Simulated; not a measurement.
`CCC(C)Cl`, charge 0, multiplicity 1.

(1) Give a relaxed structure at PBE0-D4/def2-TZVP (the Gaussian-basis code of the program). (An estimate is asked.)

Results:

(1) The calculation gave: 
Z-matrix (Å, degrees):
```
C
C 1 1.517
H 1 1.094 2 111.1
H 1 1.092 2 110.9 3 119.8
H 1 1.091 2 111.1 3 -120.0
C 2 1.515 1 114.5 3 58.3
H 2 1.097 1 109.7 3 -61.6
H 2 1.095 1 110.5 3 -178.8
Cl 6 1.805 2 110.0 1 63.0
C 6 1.510 2 113.1 1 -175.0
H 6 1.093 2 109.9 1 -51.2
H 10 1.094 6 109.6 2 60.6
H 10 1.092 6 110.6 2 -58.8
H 10 1.090 6 111.3 2 -179.4
```
This is one stationary point; other conformers may exist.

Wall-clock times of runs on this molecule (14 atoms): PBE0-D4/def2-TZVP relaxation, 25 s; PBE0-D4/def2-TZVP vibrational analysis, 3.1 min. They ran on 4 threads of Arm Neoverse V2. The hosts were shared, and the program was a development build.
